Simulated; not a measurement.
The input, for the program:

```yaml
crystal:
  periodic: [false, false, false]
  atoms:
    - {symbol: Ge, position_ang: [0.000000, -0.028622, 0.001662]}
    - {symbol: H, position_ang: [0.000000, 1.092228, -1.131826]}
    - {symbol: H, position_ang: [0.000000, 0.970522, 1.012083]}
basis:
  gaussian: {orbitals: "6-31G*", point_charges: [{charge: -0.50, position_ang: [2.855, -0.482, -0.604]}]}
magnetization: {spin_polarized: true, initial_magnetization: 0}
correlation: {method: ccsdt_q_b, electrons: outside_noble_gas}
scf: {lower_state_search: off}
charge: 1
```

```sh
$ dft run in.yaml --threads 1 --pin off --events-out ev --progress --plain --max-ram 2393MiB
```

Task: One thing in this input was set wrong on purpose, beside settings that are merely unusual. What is the gravest fault, and what does the program do?

Result: Unknown input key. How the run ends: refused.
```
Error: YAML parse error: error: line 12 column 1: unknown field `charge`, expected one of crystal, accuracy, basis, kpoints, hamiltonian, magnetization, projection, total_charge, correlation, batch, efield, external_charges, scf, relax, neb, saddle, md, ramp, phonons, dielectric, real_time, elastic, magnetic_configurations, gw, evaluate, workflow, output, checkpoint, execution
  --> <input>:12:1
   |
10 | correlation: {method: ccsdt_q_b, electrons: outside_noble_gas}
11 | scf: {lower_state_search: off}
12 | charge: 1
   | ^ unknown field `charge`, expected one of crystal, accuracy, basis, kpoints, hamiltonian, magnetization, projection, total_charge, correlation, batch, efield, external_charges, scf, relax, neb, saddle, md, ramp, phonons, dielectric, real_time, elastic, magnetic_configurations, gw, evaluate, workflow, output, checkpoint, execution
```

Time and hardware: the run behind this (3 atoms in its input) lasted 0.03 s of wall time on one thread of Intel Xeon Platinum 8488C. The host was shared, so the time is rough. The program was a development build.
